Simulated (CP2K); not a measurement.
# PBE0/TZV2P-MOLOPT-PBE0-GTH (core potential) run of Si3H8 (trisilane)

Aim: the energy change on altering one bond length of Si3H8 (trisilane) at PBE0/TZV2P-MOLOPT-PBE0-GTH (core potential), from 2 runs. 

The results are computed with CP2K 2026.2.

### 1 The system as given

Si3H8 has 11 atoms, charge 0, and is taken as a singlet. SMILES: `[SiH3][SiH2][SiH3]`. Geometry: relaxed at PBE0-D4/def2-TZVP.

Bond lengths: Si1–Si2 2.338 Å, Si2–Si3 2.338 Å, Si1–H4 1.488 Å, Si1–H5 1.488 Å, Si1–H6 1.488 Å, Si2–H7 1.490 Å, Si2–H8 1.490 Å, Si3–H9 1.488 Å, Si3–H10 1.488 Å, Si3–H11 1.488 Å. Some angles: Si1–Si2–Si3 110.4°, Si1–Si2–H7 109.6°, Si1–Si2–H8 109.6°, Si3–Si2–H7 109.6°, Si3–Si2–H8 109.6°, Si2–Si1–H4 111.2°, Si2–Si1–H5 109.8°, Si2–Si1–H6 109.8°, Si2–Si3–H9 109.8°, Si2–Si3–H10 109.8°.

### 2 The energy at PBE0/TZV2P-MOLOPT-PBE0-GTH (core potential)

calc.inp

```
&GLOBAL
 PROJECT_NAME calc
 RUN_TYPE ENERGY
 PRINT_LEVEL MEDIUM
&END

&FORCE_EVAL
 METHOD Quickstep
 &DFT
  BASIS_SET_FILE_NAME BASIS_MOLOPT_UZH
  BASIS_SET_FILE_NAME BASIS_ADMM_UZH
  POTENTIAL_FILE_NAME POTENTIAL_UZH
  &QS
   METHOD GPW
   EPS_DEFAULT 1.0E-10
  &END
  ! plane-wave cutoff in Ry
  &MGRID
   CUTOFF 400
   REL_CUTOFF 50
   NGRIDS 4
  &END
  &POISSON
   PERIODIC NONE
   POISSON_SOLVER MULTIPOLE
  &END
  ! SCF settings
  &SCF
   SCF_GUESS ATOMIC
   EPS_SCF 1.0E-06
   MAX_SCF 100
   ADDED_MOS 3
   &DIAGONALIZATION
    ALGORITHM STANDARD
   &END
   &MIXING
    METHOD DIRECT_P_MIXING
    ALPHA 0.4
   &END
  &END
  &XC
   &XC_FUNCTIONAL
    &PBE
     SCALE_X 0.75
     SCALE_C 1.0
    &END
   &END
   ! exact exchange
   &HF
    FRACTION 0.25
    &SCREENING
     EPS_SCHWARZ 1.0E-09
    &END
    &MEMORY
     MAX_MEMORY 1050
    &END
   &END
  &END
  &AUXILIARY_DENSITY_MATRIX_METHOD
   ADMM_TYPE ADMMS
   EXCH_CORRECTION_FUNC PBEX
  &END
  &PRINT
   &MOMENTS
    PERIODIC F
    REFERENCE COM
    MAX_MOMENT 1
   &END
   &MO ON
    ENERGIES T
    OCCUPATION_NUMBERS T
    NDIGITS 6
    &EACH
     QS_SCF 0
    &END
    ADD_LAST NUMERIC
   &END
   &HIRSHFELD OFF
   &END
  &END
 &END
 ! atoms, cell and kinds
 &SUBSYS
  &CELL
   ABC 12.2 11.3 10.7
   PERIODIC NONE
  &END
  &COORD
   SCALED T
   Si   0.39577418   0.61956549   0.42986869
   Si   0.46380697   0.42717345   0.45126589
   Si   0.63548730   0.43008496   0.54837523
   H    0.28648893   0.61965310   0.36820047
   H    0.47270369   0.69157522   0.35334533
   H    0.38512090   0.67561504   0.55509393
   H    0.47357500   0.37116814   0.32567336
   H    0.38611762   0.35518230   0.52722009
   H    0.62598074   0.48490442   0.67432664
   H    0.71351107   0.50142832   0.47259953
   H    0.68037910   0.30842478   0.56258271
  &END
  &KIND Si
   BASIS_SET ORB TZV2P-MOLOPT-PBE0-GTH-q4
   BASIS_SET AUX_FIT admm-tzp-q4
   POTENTIAL GTH-PBE0-q4
  &END
  &KIND H
   BASIS_SET ORB TZV2P-MOLOPT-PBE0-GTH-q1
   BASIS_SET AUX_FIT admm-tzp-q1
   POTENTIAL GTH-PBE0-q1
  &END
 &END
&END
```

The run is started by

```sh
OMP_NUM_THREADS=1 cp2k.psmp -i calc.inp > calc.out 2>&1
```

Standard output:

```text
CP2K| version string:                                       CP2K version 2026.2
[...]
 GLOBAL| Method name                                                        CP2K
[...]
 GLOBAL| Run type                                                         ENERGY
[...]
 DFT| Spin restricted Kohn-Sham (RKS) calculation                            RKS
 DFT| Multiplicity                                                             1
[...]
 DFT| Charge                                                                   0
[...]
 FUNCTIONAL| PBE:
 QS| Method:                                                                 GPW
[...]
 QS| Density cutoff [a.u.]:                                                200.0
[...]
 QS| Relative density cutoff [a.u.]:                                        25.0
[...]
                             - Atoms:                                         11
[...]
                             - Spherical basis functions:                    199
[...]
 Number of electrons:                                                         20
[...]
     1 P_Mix/Diag. 0.40E+00    5.6     1.42037877       -14.8078714718 -1.48E+01
[...]
    14 DIIS/Diag.  0.60E-06    4.4     0.00000065       -16.5052756829 -5.87E-12
  *** SCF run converged in    14 steps ***
[...]
  Overlap energy of the core charge distribution:               0.00000010054013
  Self energy of the core charge distribution:                -41.61635466629477
  Core Hamiltonian energy:                                     10.35927797043464
  Hartree energy:                                              21.12824616348681
  Exchange-correlation energy:                                 -4.91003289516973
  Hartree-Fock Exchange energy:                                -1.46641235590301
  Total energy:                                               -16.50527568290593
[...]
                     Mulliken Population Analysis
 #  Atom  Element  Kind  Atomic population                           Net charge
       1     Si       1          3.795546                              0.204454
       2     Si       1          3.915751                              0.084249
       3     Si       1          3.795608                              0.204392
       4     H        2          1.059741                             -0.059741
       5     H        2          1.061234                             -0.061234
       6     H        2          1.061182                             -0.061182
       7     H        2          1.064514                             -0.064514
       8     H        2          1.064518                             -0.064518
       9     H        2          1.061049                             -0.061049
      10     H        2          1.061208                             -0.061208
      11     H        2          1.059650                             -0.059650
 # Total charge                             20.000000                 -0.000000
[...]
  Dipole moment [Debye]
    X= -0.3281774E-01 Y= -0.6102165E-01 Z= -0.1813563E-01  Total=      0.0716209
 ENERGY| Total FORCE_EVAL ( QS ) energy [hartree]            -16.505275682905932
[...]
```

It took 66 s on 1 thread of Arm Neoverse V1, shared host; peak memory 1.3 GiB.

### 3 The distorted shape at the same level

mol.inp

```
&GLOBAL
    PROJECT_NAME mol
    RUN_TYPE ENERGY
    PRINT_LEVEL MEDIUM
&END GLOBAL

&FORCE_EVAL
    METHOD QUICKSTEP
    &DFT
        BASIS_SET_FILE_NAME BASIS_MOLOPT_UZH
        BASIS_SET_FILE_NAME BASIS_ADMM_UZH
        POTENTIAL_FILE_NAME POTENTIAL_UZH
        CHARGE 0
        MULTIPLICITY 1
        ! Quickstep
        &QS
            METHOD GPW
            EPS_DEFAULT 1.0E-10
        &END QS
        ! real-space grids
        &MGRID
            CUTOFF 400
            REL_CUTOFF 50
            NGRIDS 4
        &END MGRID
        &POISSON
            PERIODIC NONE
            POISSON_SOLVER MULTIPOLE
        &END POISSON
        &SCF
            SCF_GUESS ATOMIC
            EPS_SCF 1.0E-06
            MAX_SCF 50
            &OT ON
                MINIMIZER DIIS
                PRECONDITIONER FULL_SINGLE_INVERSE
            &END OT
            &OUTER_SCF
                EPS_SCF 1.0E-06
                MAX_SCF 5
            &END OUTER_SCF
        &END SCF
        ! functional
        &XC
            &XC_FUNCTIONAL
                &PBE
                    SCALE_X 0.75
                    SCALE_C 1.0
                &END PBE
            &END XC_FUNCTIONAL
            ! exact exchange
            &HF
                FRACTION 0.25
                &SCREENING
                    EPS_SCHWARZ 1.0E-09
                    SCREEN_ON_INITIAL_P F
                &END SCREENING
                &INTERACTION_POTENTIAL
                    POTENTIAL_TYPE COULOMB
                &END INTERACTION_POTENTIAL
                &MEMORY
                    MAX_MEMORY 1050
                &END MEMORY
            &END HF
        &END XC
        &AUXILIARY_DENSITY_MATRIX_METHOD
            ADMM_TYPE ADMMS
            EXCH_CORRECTION_FUNC PBEX
        &END AUXILIARY_DENSITY_MATRIX_METHOD
        ! extra output
        &PRINT
            &MOMENTS
                PERIODIC F
                REFERENCE COM
                MAX_MOMENT 1
            &END MOMENTS
            &MO_CUBES
                NLUMO 5
                NHOMO -1
                WRITE_CUBE F
            &END MO_CUBES
            &HIRSHFELD OFF
            &END HIRSHFELD
        &END PRINT
    &END DFT
    &SUBSYS
        &CELL
            ABC [angstrom] 12.3 11.7 10.7
            PERIODIC NONE
        &END CELL
        &COORD
            Si    -1.417083     1.692868    -0.559616
            Si    -0.462570    -0.807300    -0.296320
            Si     1.631930    -0.774400     0.742750
            H     -2.750363     1.693858    -1.219466
            H     -0.478543     2.506578    -1.378416
            H     -1.547053     2.326228     0.780294
            H     -0.343400    -1.440160    -1.640160
            H     -1.410380    -1.620800     0.516390
            H      1.515950    -0.154940     2.090430
            H      2.583820     0.031780    -0.068050
            H      2.179610    -2.149160     0.894770
        &END COORD
        &TOPOLOGY
            &CENTER_COORDINATES
            &END CENTER_COORDINATES
        &END TOPOLOGY
        &KIND Si
            BASIS_SET ORB TZV2P-MOLOPT-PBE0-GTH-q4
            BASIS_SET AUX_FIT admm-tzp-q4
            POTENTIAL GTH-PBE0-q4
        &END KIND
        &KIND H
            BASIS_SET ORB TZV2P-MOLOPT-PBE0-GTH-q1
            BASIS_SET AUX_FIT admm-tzp-q1
            POTENTIAL GTH-PBE0-q1
        &END KIND
    &END SUBSYS
&END FORCE_EVAL
```

The run is started by

```sh
OMP_NUM_THREADS=1 cp2k.psmp -i mol.inp -o mol.out
```

Standard output, shortened:

```text
CP2K| version string:                                       CP2K version 2026.2
[...]
 GLOBAL| Method name                                                        CP2K
[...]
 GLOBAL| Run type                                                         ENERGY
[...]
 DFT| Spin restricted Kohn-Sham (RKS) calculation                            RKS
 DFT| Multiplicity                                                             1
[...]
 DFT| Charge                                                                   0
[...]
 FUNCTIONAL| PBE:
 QS| Method:                                                                 GPW
[...]
 QS| Density cutoff [a.u.]:                                                200.0
[...]
 QS| Relative density cutoff [a.u.]:                                        25.0
[...]
                             - Atoms:                                         11
[...]
                             - Spherical basis functions:                    199
[...]
 Number of electrons:                                                         20
[...]
     1 OT DIIS     0.80E-01    5.3     0.08357862       -14.7965623603 -1.48E+01
[...]
    20 OT DIIS     0.80E-01    4.5     0.00000090       -16.4887207418 -8.06E-10
  *** SCF run converged in    20 steps ***
[...]
  Overlap energy of the core charge distribution:               0.00000010053127
  Self energy of the core charge distribution:                -41.61635466629477
  Core Hamiltonian energy:                                     10.22709263216124
  Hartree energy:                                              21.22618533258334
  Exchange-correlation energy:                                 -4.87210358361854
  Hartree-Fock Exchange energy:                                -1.45354055716684
  Total energy:                                               -16.48872074180429
[...]
                     Mulliken Population Analysis
 #  Atom  Element  Kind  Atomic population                           Net charge
       1     Si       1          3.819107                              0.180893
       2     Si       1          3.917572                              0.082428
       3     Si       1          3.800163                              0.199837
[...]
  Dipole moment [Debye]
    X= -0.3796469E-01 Y= -0.1330682E-01 Z= -0.1573104E-01  Total=      0.0431955
[...]
 HOMO - LUMO gap [eV] :    6.844258
 ENERGY| Total FORCE_EVAL ( QS ) energy [hartree]            -16.488720741804290
[...]
```

Wall time 96 s (1 thread of Arm Neoverse V1, shared host); peak memory 1.3 GiB.

### 4 Outcome

At PBE0/TZV2P-MOLOPT-PBE0-GTH (core potential):

| quantity | value |
| --- | --- |
| first shape: total energy | -16.50528 Eh |
| first shape: dipole moment | 0.07 D |
| first shape: HOMO energy | -8.00 eV |
| first shape: LUMO energy | -0.18 eV |
| first shape: HOMO–LUMO gap | 7.82 eV |
| distorted shape: total energy | -16.48872 Eh |
| distorted shape: dipole moment | 0.04 D |
| distorted shape: HOMO energy | -7.59 eV |
| distorted shape: LUMO energy | -0.75 eV |
| distorted shape: HOMO–LUMO gap | 6.84 eV |
| energy change with the Si1–Si2 bond stretched from 2.338 to 2.689 Å | 0.450 eV |

**Reading.** With the Si1–Si2 bond stretched from 2.338 to 2.689 Å the energy rises by 0.45 eV (10.4 kcal/mol).
